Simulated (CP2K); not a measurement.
# A workflow on C4H9O (SMILES [CH2]OC(C)C)

Wanted: energy and gradient (PM6), then energy and gradient, then energy and forces, then energy and gradient, then energy and gradient, then energy and gradient of C4H9O. 

The calculation is run with CP2K 2026.2.

4 further runs of the same task are left out: 4 set aside as unsound or not needed.

## (1) The molecule

C4H9O has 14 atoms, charge 0, and is taken as a doublet. As SMILES, `[CH2]OC(C)C`. One bond was lengthened or shortened from a relaxed shape.

Bond lengths: C1–O2 1.359 Å, O2–C3 1.416 Å, C3–C4 1.531 Å, C3–C5 1.525 Å, C1–H6 1.074 Å, C1–H7 1.071 Å, C3–H8 1.102 Å, C4–H9 1.086 Å, C4–H10 0.979 Å, C4–H11 1.087 Å, C5–H12 1.087 Å, C5–H13 1.086 Å, C5–H14 1.087 Å. Some angles: C1–O2–C3 117.0°, O2–C3–C4 110.4°, O2–C3–C5 107.3°, C4–C3–C5 111.3°, O2–C1–H6 120.3°, O2–C1–H7 114.3°, O2–C3–H8 109.0°, C4–C3–H8 109.0°, C5–C3–H8 109.7°, C3–C4–H9 110.1°.

## (2) Energy and gradient at PM6 (run 1)

File molecule.xyz:

```xyz
14

C     -1.358556     1.755993     0.529823
O     -0.315976     0.927353     0.800353
C     -0.191976    -0.231927    -0.003437
C      0.495514     0.108133    -1.328767
C      0.613124    -1.253137     0.792783
H     -1.978276     1.583483    -0.330677
H     -1.283516     2.720923     0.987353
H     -1.196456    -0.633067    -0.212897
H      0.568574    -0.779987    -1.950107
H     -0.014850     0.791030    -1.810240
H      1.494194     0.493093    -1.137407
H      0.108624    -1.477957     1.728723
H      0.726464    -2.169337     0.220443
H      1.596074    -0.848367     1.018743
```

File calc.inp:

```
&GLOBAL
    PROJECT calc
    RUN_TYPE ENERGY_FORCE
    PRINT_LEVEL MEDIUM
&END GLOBAL

&FORCE_EVAL
    METHOD QUICKSTEP
    &DFT
        MULTIPLICITY 2
        UKS T
        # Quickstep
        &QS
            METHOD PM6
            EPS_DEFAULT 1.0E-10
            &SE
                &COULOMB
                    CUTOFF [angstrom] 50
                    RC_RANGE [angstrom] 0
                &END COULOMB
                &EXCHANGE
                    CUTOFF [angstrom] 50
                    RC_RANGE [angstrom] 0
                &END EXCHANGE
            &END SE
        &END QS
        # no periodic images
        &POISSON
            PERIODIC NONE
            POISSON_SOLVER ANALYTIC
        &END POISSON
        &SCF
            SCF_GUESS ATOMIC
            EPS_SCF 1.0E-07
            MAX_SCF 80
            &DIAGONALIZATION
                ALGORITHM STANDARD
            &END DIAGONALIZATION
            &MIXING
                METHOD DIRECT_P_MIXING
                ALPHA 0.4
            &END MIXING
        &END SCF
        # extra output
        &PRINT
            &MOMENTS
                PERIODIC F
                REFERENCE COM
                MAX_MOMENT 1
            &END MOMENTS
            &MO ON
                ENERGIES T
                OCCUPATION_NUMBERS T
                NDIGITS 6
                &EACH
                    QS_SCF 0
                &END EACH
                ADD_LAST NUMERIC
            &END MO
            &HIRSHFELD OFF
            &END HIRSHFELD
        &END PRINT
    &END DFT
    # atoms, cell and kinds
    &SUBSYS
        &CELL
            ABC 19.6 20.9 19.7
            PERIODIC NONE
        &END CELL
        &TOPOLOGY
            COORD_FILE_NAME molecule.xyz
            COORD_FILE_FORMAT XYZ
            &CENTER_COORDINATES
            &END CENTER_COORDINATES
        &END TOPOLOGY
    &END SUBSYS
    &PRINT
        &FORCES ON
        &END FORCES
    &END PRINT
&END FORCE_EVAL
```

The run is started by

```
$ OMP_NUM_THREADS=1 cp2k.psmp calc.inp > calc.out
```

Standard output:

```text
CP2K| version string:                                       CP2K version 2026.2
[...]
 GLOBAL| Method name                                                        CP2K
[...]
 GLOBAL| Run type                                                   ENERGY_FORCE
[...]
                             - Atoms:                                         14
[...]
                             - Spherical basis functions:                     29
[...]
 Number of electrons:                                                         16
[...]
     1 P_Mix/Diag. 0.40E+00    0.0     0.39076475       -24.3144076754 -2.43E+01
[...]
    23 DIIS/Diag.  0.78E-07    0.0     0.00000009       -33.1828319887 -4.12E-13
  *** SCF run converged in    23 steps ***
  Core-core repulsion energy [eV]:                           2569.44648418294491
  Core Hamiltonian energy [eV]:                             -1460.33533088229933
  Two-electron integral energy [eV]:                        -4024.12386398500530
  Electronic energy [eV]:                                   -3472.39726287480198
  Total energy [eV]:                                         -902.95077869185695
  Atomic reference energy [eV]:                               901.71505464577058
  Heat of formation [kcal/mol]:                               -28.49647572957241
[...]
 SE_DIPOLE| Moment [Debye]         -0.09801306       1.04695658       1.44749653
 SE_DIPOLE| Derivative [a.u.]       0.00000000       0.00000000       0.00000000
 ENERGY| Total FORCE_EVAL ( QS ) energy [hartree]            -33.182831988690026
 FORCES| Atomic forces [hartree/bohr]
 FORCES|   Atom     x               y               z               |f|
 FORCES|      1  9.47285126E-03 -1.10711886E-03 -1.43665193E-02   1.72440569E-02
 FORCES|      2 -6.10293677E-03  3.30193424E-02  2.25651626E-02   4.04562650E-02
 FORCES|      3 -2.34693988E-03 -2.96031217E-02 -1.83995829E-02   3.49341894E-02
 FORCES|      4  2.41032814E-02 -3.55063279E-02  3.18891951E-02   5.34657672E-02
 FORCES|      5 -3.29697234E-03  8.48947362E-03 -1.99835169E-04   9.10939751E-03
 FORCES|      6 -8.31301004E-04 -5.77239019E-04  7.01343067E-03   7.08607620E-03
 FORCES|      7  6.96904750E-04 -6.90076405E-03  4.54935210E-03   8.29474685E-03
 FORCES|      8 -9.05957608E-03 -3.46186436E-03 -8.52709965E-04   9.73588917E-03
 FORCES|      9  3.37179452E-03 -5.51176317E-03 -4.36310807E-03   7.79648918E-03
 FORCES|     10 -3.16587733E-02  4.69820648E-02 -3.57696378E-02   6.70004428E-02
 FORCES|     11  8.21532151E-03  1.71040482E-03 -8.30425600E-04   8.43247288E-03
 FORCES|     12 -4.65137856E-04 -2.21853539E-03  5.86556997E-03   6.28833552E-03
 FORCES|     13  1.75469549E-03 -4.72534972E-03 -7.45780815E-04   5.09549558E-03
[...]
```

Run time: 0.3 s. Hardware: 1 thread of Arm Neoverse V1, shared host.

## (3) Energy and gradient at PM6 (run 2)

File molecule.xyz:

```xyz
14

C     -1.330200     1.718050     0.556575
O     -0.287620     0.889410     0.827105
C     -0.163620    -0.269870     0.023315
C      0.523870     0.070190    -1.302015
C      0.641480    -1.291080     0.819535
H     -1.949920     1.545540    -0.303925
H     -1.255160     2.682980     1.014105
H     -1.168100    -0.671010    -0.186145
H      0.596930    -0.817930    -1.923355
H     -0.014850     0.791030    -1.810240
H      1.522550     0.455150    -1.110655
H      0.136980    -1.515900     1.755475
H      0.754820    -2.207280     0.247195
H      1.624430    -0.886310     1.045495
```

File run.inp:

```
&GLOBAL
  PROJECT_NAME run
  RUN_TYPE ENERGY_FORCE
  PRINT_LEVEL MEDIUM
&END GLOBAL
&FORCE_EVAL
  METHOD Quickstep
  &DFT
    CHARGE 0
    MULTIPLICITY 2
    SPIN_POLARIZED T
    &QS
      METHOD PM6
      EPS_DEFAULT 1.0E-10
      &SE
        &COULOMB
          CUTOFF [angstrom] 50
          RC_RANGE [angstrom] 0
        &END COULOMB
        &EXCHANGE
          CUTOFF [angstrom] 50
          RC_RANGE [angstrom] 0
        &END EXCHANGE
      &END SE
    &END QS
    &POISSON
      PERIODIC NONE
      POISSON_SOLVER ANALYTIC
    &END POISSON
    &SCF
      SCF_GUESS ATOMIC
      EPS_SCF 1.0E-07
      MAX_SCF 80
      &DIAGONALIZATION
        ALGORITHM STANDARD
      &END DIAGONALIZATION
      &MIXING
        METHOD DIRECT_P_MIXING
        ALPHA 0.4
      &END MIXING
    &END SCF
    &PRINT
      &MOMENTS
        PERIODIC F
        REFERENCE COM
        MAX_MOMENT 1
      &END MOMENTS
      &MO ON
        ENERGIES T
        OCCUPATION_NUMBERS T
        NDIGITS 6
        &EACH
          QS_SCF 0
        &END EACH
        ADD_LAST NUMERIC
      &END MO
      &HIRSHFELD OFF
      &END HIRSHFELD
    &END PRINT
  &END DFT
  &SUBSYS
    &CELL
      ABC [angstrom] 19.6 20.9 19.7
      PERIODIC NONE
    &END CELL
    &TOPOLOGY
      COORD_FILE_NAME molecule.xyz
      COORD_FILE_FORMAT XYZ
      &CENTER_COORDINATES
      &END CENTER_COORDINATES
    &END TOPOLOGY
  &END SUBSYS
  &PRINT
    &FORCES ON
    &END FORCES
  &END PRINT
&END FORCE_EVAL
```

The run is started by

```
$ OMP_NUM_THREADS=1 cp2k.psmp run.inp > run.out
```

Standard output:

```text
CP2K| version string:                                       CP2K version 2026.2
[...]
 GLOBAL| Method name                                                        CP2K
[...]
 GLOBAL| Run type                                                   ENERGY_FORCE
[...]
                             - Atoms:                                         14
[...]
                             - Spherical basis functions:                     29
[...]
 Number of electrons:                                                         16
[...]
     1 P_Mix/Diag. 0.40E+00    0.0     0.38865731       -24.3473587558 -2.43E+01
[...]
    23 DIIS/Diag.  0.72E-07    0.0     0.00000009       -33.1879740018 -3.84E-13
  *** SCF run converged in    23 steps ***
  Core-core repulsion energy [eV]:                           2566.31447233160998
  Core Hamiltonian energy [eV]:                             -1459.75557025731109
  Two-electron integral energy [eV]:                        -4019.29920411559578
  Electronic energy [eV]:                                   -3469.40517231510921
  Total energy [eV]:                                         -903.09069998349889
  Atomic reference energy [eV]:                               901.71505464577058
  Heat of formation [kcal/mol]:                               -31.72313762383047
[...]
 SE_DIPOLE| Moment [Debye]         -0.07413689       1.01301436       1.47924030
 SE_DIPOLE| Derivative [a.u.]       0.00000000       0.00000000       0.00000000
 ENERGY| Total FORCE_EVAL ( QS ) energy [hartree]            -33.187974001767287
 FORCES| Atomic forces [hartree/bohr]
 FORCES|   Atom     x               y               z               |f|
 FORCES|      1  9.60159070E-03 -1.16767903E-03 -1.43739461E-02   1.73252517E-02
 FORCES|      2 -6.24705670E-03  3.32113645E-02  2.26450844E-02   4.06794825E-02
 FORCES|      3 -2.15706803E-03 -2.82336664E-02 -2.11170595E-02   3.53231236E-02
 FORCES|      4  9.65795537E-03 -1.62203174E-02  1.83960776E-02   2.63588784E-02
 FORCES|      5 -3.25145408E-03  8.50431550E-03 -2.41078373E-04   9.10787871E-03
 FORCES|      6 -8.39070868E-04 -5.85909392E-04  7.04387339E-03   7.11782847E-03
 FORCES|      7  6.80577643E-04 -6.91210793E-03  4.55351521E-03   8.30511425E-03
 FORCES|      8 -9.01389905E-03 -3.45091582E-03 -8.25376918E-04   9.68712770E-03
 FORCES|      9  2.59096385E-03 -3.73173721E-03 -4.33946641E-03   6.28250945E-03
 FORCES|     10 -1.49665369E-02  2.39006123E-02 -1.88535676E-02   3.39218736E-02
 FORCES|     11  6.51239764E-03  2.19625704E-03 -1.61709545E-03   7.06044373E-03
 FORCES|     12 -4.69503003E-04 -2.20608461E-03  5.84703521E-03   6.26698198E-03
 FORCES|     13  1.75405242E-03 -4.71717695E-03 -7.52765130E-04   5.08872416E-03
[...]
```

It took 0.3 s on 1 thread of Arm Neoverse V1, shared host.

## (4) Energy and gradient at PM6 (run 3)

File molecule.xyz:

```xyz
14

C     -1.301843     1.680107     0.583326
O     -0.259263     0.851467     0.853856
C     -0.135263    -0.307813     0.050066
C      0.552227     0.032247    -1.275264
C      0.669837    -1.329023     0.846286
H     -1.921563     1.507597    -0.277174
H     -1.226803     2.645037     1.040856
H     -1.139743    -0.708953    -0.159394
H      0.625287    -0.855873    -1.896604
H     -0.014850     0.791030    -1.810240
H      1.550907     0.417207    -1.083904
H      0.165337    -1.553843     1.782226
H      0.783177    -2.245223     0.273946
H      1.652787    -0.924253     1.072246
```

File gas.inp:

```
&FORCE_EVAL
   METHOD Quickstep
   &DFT
      CHARGE 0
      MULTIPLICITY 2
      UKS T
      &QS
         METHOD PM6
         EPS_DEFAULT 1.0E-10
         &SE
            &COULOMB
               CUTOFF [angstrom] 50
               RC_RANGE [angstrom] 0
            &END COULOMB
            &EXCHANGE
               CUTOFF [angstrom] 50
               RC_RANGE [angstrom] 0
            &END EXCHANGE
         &END SE
      &END QS
      &POISSON
         PERIODIC NONE
         POISSON_SOLVER ANALYTIC
      &END POISSON
      &SCF
         SCF_GUESS ATOMIC
         EPS_SCF 1.0E-07
         MAX_SCF 80
         &DIAGONALIZATION
            ALGORITHM STANDARD
         &END DIAGONALIZATION
         &MIXING
            METHOD DIRECT_P_MIXING
            ALPHA 0.4
         &END MIXING
      &END SCF
      &PRINT
         &MOMENTS
            PERIODIC F
            REFERENCE COM
            MAX_MOMENT 1
         &END MOMENTS
         &MO ON
            ENERGIES T
            OCCUPATION_NUMBERS T
            NDIGITS 6
            &EACH
               QS_SCF 0
            &END EACH
            ADD_LAST NUMERIC
         &END MO
         &HIRSHFELD OFF
         &END HIRSHFELD
      &END PRINT
   &END DFT
   &SUBSYS
      &CELL
         ABC [angstrom] 19.6 20.9 19.7
         PERIODIC NONE
      &END CELL
      &TOPOLOGY
         COORD_FILE_NAME molecule.xyz
         COORD_FILE_FORMAT XYZ
         &CENTER_COORDINATES
         &END CENTER_COORDINATES
      &END TOPOLOGY
   &END SUBSYS
   &PRINT
      &FORCES ON
      &END FORCES
   &END PRINT
&END FORCE_EVAL
&GLOBAL
   PROJECT gas
   RUN_TYPE ENERGY_FORCE
   PRINT_LEVEL MEDIUM
&END GLOBAL
```

The run is started by

```
$ OMP_NUM_THREADS=1 cp2k.psmp gas.inp > gas.out
```

Standard output:

```text
CP2K| version string:                                       CP2K version 2026.2
[...]
 GLOBAL| Method name                                                        CP2K
[...]
 GLOBAL| Run type                                                   ENERGY_FORCE
[...]
                             - Atoms:                                         14
[...]
                             - Spherical basis functions:                     29
[...]
 Number of electrons:                                                         16
[...]
     1 P_Mix/Diag. 0.40E+00    0.0     0.38663223       -24.3771445480 -2.44E+01
[...]
    23 DIIS/Diag.  0.68E-07    0.0     0.00000009       -33.1898872638 -3.13E-13
  *** SCF run converged in    23 steps ***
  Core-core repulsion energy [eV]:                           2563.29620412966142
  Core Hamiltonian energy [eV]:                             -1459.16185675547285
  Two-electron integral energy [eV]:                        -4014.55421972941622
  Electronic energy [eV]:                                   -3466.43896662018096
  Total energy [eV]:                                         -903.14276249051932
  Atomic reference energy [eV]:                               901.71505464577058
  Heat of formation [kcal/mol]:                               -32.92372765234568
[...]
 SE_DIPOLE| Moment [Debye]         -0.05038155       0.97904775       1.51096917
 SE_DIPOLE| Derivative [a.u.]       0.00000000       0.00000000       0.00000000
 ENERGY| Total FORCE_EVAL ( QS ) energy [hartree]            -33.189887263779198
 FORCES| Atomic forces [hartree/bohr]
 FORCES|   Atom     x               y               z               |f|
 FORCES|      1  9.73038188E-03 -1.22883220E-03 -1.43830952E-02   1.74087273E-02
 FORCES|      2 -6.39037198E-03  3.34009309E-02  2.27277367E-02   4.09024333E-02
 FORCES|      3 -2.04693262E-03 -2.69427143E-02 -2.36128865E-02   3.58840940E-02
 FORCES|      4 -3.21056854E-03  9.42472373E-04  6.41454128E-03   7.23480093E-03
 FORCES|      5 -3.20230006E-03  8.51432139E-03 -2.79894908E-04   9.10091949E-03
 FORCES|      6 -8.44089933E-04 -5.95902392E-04  7.07130645E-03   7.14639506E-03
 FORCES|      7  6.65166979E-04 -6.92366090E-03  4.55685978E-03   8.31531710E-03
 FORCES|      8 -8.97113479E-03 -3.43837114E-03 -7.99896350E-04   9.64072039E-03
 FORCES|      9  1.86046550E-03 -2.14188235E-03 -4.37497541E-03   5.21434576E-03
 FORCES|     10 -1.89555980E-05  3.21075315E-03 -3.67697808E-03   4.88154308E-03
 FORCES|     11  5.00221337E-03  2.69108002E-03 -2.33857801E-03   6.14271906E-03
 FORCES|     12 -4.73869294E-04 -2.19383617E-03  5.82896737E-03   6.24614520E-03
 FORCES|     13  1.75292619E-03 -4.70967643E-03 -7.58849320E-04   5.08228833E-03
[...]
```

It took 0.3 s on 1 thread of Arm Neoverse V1, shared host.

## (5) Energy and forces at PM6 (run 4)

File molecule.xyz:

```xyz
14

C     -1.273487     1.642165     0.610077
O     -0.230907     0.813525     0.880607
C     -0.106907    -0.345755     0.076817
C      0.580583    -0.005695    -1.248513
C      0.698193    -1.366965     0.873037
H     -1.893207     1.469655    -0.250423
H     -1.198447     2.607095     1.067607
H     -1.111387    -0.746895    -0.132643
H      0.653643    -0.893815    -1.869853
H     -0.014850     0.791030    -1.810240
H      1.579263     0.379265    -1.057153
H      0.193693    -1.591785     1.808977
H      0.811533    -2.283165     0.300697
H      1.681143    -0.962195     1.098997
```

File run.inp:

```
&FORCE_EVAL
   METHOD Quickstep
   &DFT
      MULTIPLICITY 2
      UKS T
      &QS
         METHOD PM6
         EPS_DEFAULT 1.0E-10
         &SE
            &COULOMB
               CUTOFF [angstrom] 50
               RC_RANGE [angstrom] 0
            &END COULOMB
            &EXCHANGE
               CUTOFF [angstrom] 50
               RC_RANGE [angstrom] 0
            &END EXCHANGE
         &END SE
      &END QS
      # no periodic images
      &POISSON
         PERIODIC NONE
         POISSON_SOLVER ANALYTIC
      &END POISSON
      # SCF settings
      &SCF
         SCF_GUESS ATOMIC
         EPS_SCF 1.0E-07
         MAX_SCF 80
         &DIAGONALIZATION
            ALGORITHM STANDARD
         &END DIAGONALIZATION
         &MIXING
            METHOD DIRECT_P_MIXING
            ALPHA 0.4
         &END MIXING
      &END SCF
      # extra output
      &PRINT
         &MOMENTS
            PERIODIC F
            REFERENCE COM
            MAX_MOMENT 1
         &END MOMENTS
         &MO ON
            ENERGIES T
            OCCUPATION_NUMBERS T
            NDIGITS 6
            &EACH
               QS_SCF 0
            &END EACH
            ADD_LAST NUMERIC
         &END MO
         &HIRSHFELD OFF
         &END HIRSHFELD
      &END PRINT
   &END DFT
   &SUBSYS
      &CELL
         ABC 19.6 20.9 19.7
         PERIODIC NONE
      &END CELL
      &TOPOLOGY
         COORD_FILE_NAME molecule.xyz
         COORD_FILE_FORMAT XYZ
         &CENTER_COORDINATES
         &END CENTER_COORDINATES
      &END TOPOLOGY
   &END SUBSYS
   &PRINT
      &FORCES ON
      &END FORCES
   &END PRINT
&END FORCE_EVAL

&GLOBAL
   PROJECT_NAME run
   RUN_TYPE ENERGY_FORCE
   PRINT_LEVEL MEDIUM
&END GLOBAL
```

The run is started by

```
$ OMP_NUM_THREADS=1 cp2k.psmp run.inp > run.out
```

Standard output:

```text
CP2K| version string:                                       CP2K version 2026.2
[...]
 GLOBAL| Method name                                                        CP2K
[...]
 GLOBAL| Run type                                                   ENERGY_FORCE
[...]
                             - Atoms:                                         14
[...]
                             - Spherical basis functions:                     29
[...]
 Number of electrons:                                                         16
[...]
     1 P_Mix/Diag. 0.40E+00    0.0     0.38469570       -24.4038780471 -2.44E+01
[...]
    23 DIIS/Diag.  0.62E-07    0.0     0.00000008       -33.1889278648 -4.76E-13
  *** SCF run converged in    23 steps ***
  Core-core repulsion energy [eV]:                           2560.39152978078755
  Core Hamiltonian energy [eV]:                             -1458.56118368909642
  Two-electron integral energy [eV]:                        -4009.89400401481589
  Electronic energy [eV]:                                   -3463.50818569650392
  Total energy [eV]:                                         -903.11665591571671
  Atomic reference energy [eV]:                               901.71505464577058
  Heat of formation [kcal/mol]:                               -32.32169568768644
[...]
 SE_DIPOLE| Moment [Debye]         -0.02685724       0.94528556       1.54242329
 SE_DIPOLE| Derivative [a.u.]       0.00000000       0.00000000       0.00000000
 ENERGY| Total FORCE_EVAL ( QS ) energy [hartree]            -33.188927864766427
 FORCES| Atomic forces [hartree/bohr]
 FORCES|   Atom     x               y               z               |f|
 FORCES|      1  9.85805291E-03 -1.29006230E-03 -1.43935744E-02   1.74934402E-02
 FORCES|      2 -6.53174649E-03  3.35867012E-02  2.28129975E-02   4.11237531E-02
 FORCES|      3 -2.00477459E-03 -2.57278349E-02 -2.59024852E-02   3.65633608E-02
 FORCES|      4 -1.44551493E-02  1.59188324E-02 -4.01144382E-03   2.18735513E-02
 FORCES|      5 -3.14914250E-03  8.51985494E-03 -3.17386541E-04   9.08877114E-03
 FORCES|      6 -8.46176285E-04 -6.07123999E-04  7.09511016E-03   7.17113674E-03
 FORCES|      7  6.50861858E-04 -6.93532280E-03  4.55930058E-03   8.32523545E-03
 FORCES|      8 -8.93156145E-03 -3.42471837E-03 -7.76050996E-04   9.59706939E-03
 FORCES|      9  1.17458548E-03 -7.15941659E-04 -4.45882676E-03   4.66619327E-03
 FORCES|     10  1.31578239E-02 -1.50486732E-02  9.73014090E-03   2.22321060E-02
 FORCES|     11  3.65733666E-03  3.19131075E-03 -3.00300227E-03   5.70776649E-03
 FORCES|     12 -4.78406101E-04 -2.18166998E-03  5.81138503E-03   6.22581338E-03
 FORCES|     13  1.75135451E-03 -4.70296590E-03 -7.64043475E-04   5.07630705E-03
[...]
```

It took 0.3 s on 1 thread of Arm Neoverse V1, shared host.

(Continued in part 2 of 2.)
